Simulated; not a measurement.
We consider hcp Os, described by PBE (plane waves, PAW).

Run with plane-wave cutoff 500 eV, 24×24×1 k mesh (along the axes of the cell as run), Fermi–Dirac smearing 0.1 eV, scalar-relativistic PAW data made under PBE.

Task: Estimate the surface energy of the (0001) face and work function of the (0001) face that the calculation returns.

Result: 
* **surface energy of the (0001) face**: 2.95 J/m²
* **work function of the (0001) face**: 5.30 eV

The slab of 6 atoms is relaxed and unreconstructed.

Spin–orbit coupling is not included.

Computed values are for the static lattice.
